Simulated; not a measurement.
Input:

Input:
```yaml
crystal:
  periodic: [false, false, false]
  atoms:
    - {symbol: C, position_ang: [-0.62771000, 0.13746760, -0.11720572]}
    - {symbol: C, position_ang: [0.57033210, -0.02366363, 0.31751486]}
    - {symbol: H, position_ang: [-1.11372761, -0.16846940, -1.06751401]}
    - {symbol: H, position_ang: [1.45799498, -0.51435441, -0.13434084]}
basis:
  gaussian:
    orbitals: def2-TZVPD
hamiltonian:
  xc: {name: wB97X}
total_charge: -1
magnetization: {spin_polarized: true, initial_magnetization: 1}
```

Task: Which total energy does the run end on?

Result: -77.27083 Eh (wB97X/def2-TZVPD). The basis has 92 functions.
